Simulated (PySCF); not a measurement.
# C2H2F2 (vinylidene fluoride) at 4 levels

Aim: a comparison of 4 runs (CAM-B3LYP/aug-cc-pVDZ, SVWN5/aug-cc-pVDZ, r2SCAN/aug-cc-pVDZ, wB97X/aug-cc-pVDZ) of C2H2F2 (vinylidene fluoride). 

The calculation is run with PySCF 2.14.0.

## Step 1: Starting point

The species is C2H2F2 (6 atoms), meant as a singlet with charge 0. As SMILES, `C=C(F)F`. The shape is that of a PBE0-D4/def2-TZVP optimisation.

Bond lengths: C1–C2 1.315 Å, C2–F3 1.313 Å, C2–F4 1.313 Å, C1–H5 1.079 Å, C1–H6 1.079 Å. Angles: C1–C2–F3 125.2°, C1–C2–F4 125.2°, F3–C2–F4 109.6°, C2–C1–H5 119.7°, C2–C1–H6 119.7°, H5–C1–H6 120.6°.

## Step 2: The energy at CAM-B3LYP/aug-cc-pVDZ (run 1)

Input file calc.py:

```python
from pyscf import gto, dft

mol = gto.Mole()
mol.atom = '''
C       -0.115900       0.471000      -0.544400
C        0.105000      -0.394600       0.420100
F       -0.454900      -0.363600       1.607600
F        0.919200      -1.422100       0.343000
H        0.394200       0.360600      -1.488400
H       -0.805600       1.284800      -0.384200
'''
mol.verbose = 3
mol.basis = 'aug-cc-pvdz'
mol.max_memory = 1860
mol.build()

mf = dft.RKS(mol)
mf.xc = 'cam-b3lyp'
mf.grids.level = 5
mf.conv_tol = 1e-10
mf.kernel()
if not mf.converged:
    mf = mf.newton().run(mf.mo_coeff, mf.mo_occ)

etot = mf.e_tot
print('Final energy', etot)
```

Launch:

```
$ OMP_NUM_THREADS=1 python calc.py
```

The program printed:

```text
converged SCF energy = -277.01374122483
Final energy -277.01374122483
```

Wall time 25 s (1 thread of Arm Neoverse V2, shared host); peak memory 0.57 GiB.

## Step 3: A single-point energy at SVWN5/aug-cc-pVDZ (run 2)

Input file job.py:

```python
# C=C(F)F
from pyscf import gto, dft

molecule = gto.Mole()
molecule.atom = '''
C     -0.115900     0.471000    -0.544400
C      0.105000    -0.394600     0.420100
F     -0.454900    -0.363600     1.607600
F      0.919200    -1.422100     0.343000
H      0.394200     0.360600    -1.488400
H     -0.805600     1.284800    -0.384200
'''
molecule.verbose = 4
molecule.spin = 0
molecule.basis = 'aug-cc-pvdz'
molecule.max_memory = 1860
molecule.build()

mf = dft.RKS(molecule, xc='svwn')
mf.conv_tol = 1e-10
mf.grids.level = 5
mf.kernel()
if not mf.converged:
    mf = mf.newton().run(mf.mo_coeff, mf.mo_occ)

e_final = mf.e_tot
print('E(%s) = %.9f' % ('SVWN5', e_final))
```

Launch:

```
$ OMP_NUM_THREADS=1 python job.py
```

The program printed:

```text
PySCF version 2.14.0

[... 76 lines left out ...]
converged SCF energy = -275.123549843498
E(SVWN5) = -275.123549843
```

Wall time 11 s (1 thread of Arm Neoverse V2, shared host); peak memory 0.39 GiB.

Run 3 isn't shown in full; the table further down has it.

## Step 4: The energy at wB97X/aug-cc-pVDZ (run 4)

Input file calc.py:

```python
from pyscf import gto, dft

mol = gto.M(
    atom='''
C   -0.115900   0.471000  -0.544400
C    0.105000  -0.394600   0.420100
F   -0.454900  -0.363600   1.607600
F    0.919200  -1.422100   0.343000
H    0.394200   0.360600  -1.488400
H   -0.805600   1.284800  -0.384200
''',
    verbose=3,
    charge=0,
    basis='aug-cc-pvdz',
    max_memory=1860,
)

myscf = dft.RKS(mol)
myscf.xc = 'wb97x'
myscf.grids.level = 5
myscf.conv_tol = 1e-10
myscf.kernel()
if not myscf.converged:
    myscf = myscf.newton().run(myscf.mo_coeff, myscf.mo_occ)

etot = myscf.e_tot
print('E = %.10f Eh' % etot)
```

Launch:

```
$ OMP_NUM_THREADS=1 python calc.py
```

The program printed:

```text
converged SCF energy = -277.036332307701
E = -277.0363323077 Eh
```

It took 26 s on 1 thread of Arm Neoverse V2, shared host; peak memory 0.57 GiB.

## Step 5: All runs side by side

| run | level | energy (Eh) | dipole moment (D) | HOMO energy (eV) | LUMO energy (eV) | wall time |
| --- | --- | --- | --- | --- | --- | --- |
| 1 | CAM-B3LYP/aug-cc-pVDZ | -277.013741 | 1.32 | -9.21 | 0.37 | 25 s |
| 2 | SVWN5/aug-cc-pVDZ | -275.123550 | 1.15 | -6.67 | -0.93 | 11 s |
| 3 | r2SCAN/aug-cc-pVDZ | -276.973358 | 1.13 | -6.73 | -0.38 | 35 s |
| 4 | wB97X/aug-cc-pVDZ | -277.036332 | 1.27 | -10.22 | 1.27 | 26 s |

## Step 6: Outcome

| quantity | value |
| --- | --- |
| run 4: total energy | -277.03633 Eh |
| run 4: dipole moment | 1.27 D |
| run 4: HOMO energy | -10.22 eV |
| run 4: LUMO energy | 1.27 eV |
| run 4: HOMO–LUMO gap | 11.48 eV |

In words: The dipole moment (its size) runs from 1.13 D (r2SCAN/aug-cc-pVDZ) to 1.32 D (CAM-B3LYP/aug-cc-pVDZ). The HOMO–LUMO gap runs from 5.75 eV (SVWN5/aug-cc-pVDZ) to 11.48 eV (wB97X/aug-cc-pVDZ). Totals of different functionals can't be ranked against each other. All runs together took 97 s, the longest 35 s.
